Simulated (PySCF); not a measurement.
Work out the structure from these simulated measurements.

Formula: C4H9NO.

- Rotational structure: rotational constants A, B, C: 4.929, 3.499, 2.129 GHz [GFN2-xTB]
- NMR, other nuclei: isotropic shieldings of nuclei other than C and H, by class: 152 (1 N), -95 (1 O) ppm [GIAO PBE0/pcSseg-1]
- 1H NMR: chemical shifts (computed TMS as zero) by class: 3.08 (3 H), 2.97 (3 H), 2.00 (3 H) ppm [GIAO PBE0/pcSseg-1]
- 13C NMR: chemical shifts (computed TMS as zero) by class: 169.9 (1 C), 38.1 (1 C), 34.7 (1 C), 23.6 (1 C) ppm [GIAO PBE0/pcSseg-1]
- Dipole: 3.99 D [PBE0/pcSseg-1]

The electronic properties come from PySCF, for the isolated species, density fitting. Levels stand in brackets. One conformer (not necessarily the lowest) at the GFN2-xTB geometry, without solvent, vibrations or thermal averaging. Each NMR value is the plain mean over a class of atoms that symmetry, rotation or inversion makes alike.

Q: Give a SMILES that accounts for the data.

A: Numbering: `[CH3:1][C:2](=[O:3])[N:4]([CH3:5])[CH3:6]`. Its formula, C4H9NO, gives 1 degree of unsaturation: 0 rings and 1 π bond in the structure found. 4 carbons fall into 4 classes; from least to most shielded: amide carbonyl carbon [C2] (169.9 ppm), N-methyl carbon [C6] (38.1 ppm), N-methyl carbon [C5] (34.7 ppm), methyl carbon next to a carbonyl [C1] (23.6 ppm). Hydrogen classes from least to most shielded: 3 H on an N-methyl carbon, C5 (3.08 ppm, a mean of values up to 2.8 ppm apart in this geometry), 3 H on an N-methyl carbon, C6 (2.97 ppm, a mean of values up to 0.5 ppm apart in this geometry), 3 H on a methyl carbon next to a carbonyl, C1 (2.00 ppm). The other shieldings belong to: 152 ppm, amide nitrogen [N4]; -95 ppm, amide oxygen [O3]. By its constants the optimised geometry is an asymmetric top. Structure: N,N-dimethylacetamide (`CC(=O)N(C)C`). Computed isomers that give other values at the same levels: `CCNC(C)=O` (13C chemical shifts (computed TMS as zero) by class: 167.9 (1 C), 35.6 (1 C), 24.4 (1 C), 19.1 (1 C) ppm); `CC(C)C(N)=O` (13C chemical shifts (computed TMS as zero) by class: 177.4 (1 C), 38.0 (1 C), 21.9 (2 C) ppm). The assignments are read from this structure; whether some other isomer fits the data as well wasn't checked.

Conformer computed: `[CH3:1][C:2](=[O:3])[N:4]([CH3:5])[CH3:6]`: C1–C2–N4–C5 -176°.

Cost: 3 timed runs behind this (PBE0/pcSseg-1 NMR shielding; inputs of 15 atoms) took 15 to 16 s of wall time each, on one thread of Intel Xeon at 2.3 GHz (where recorded). Some hosts were shared, so the times are rough.
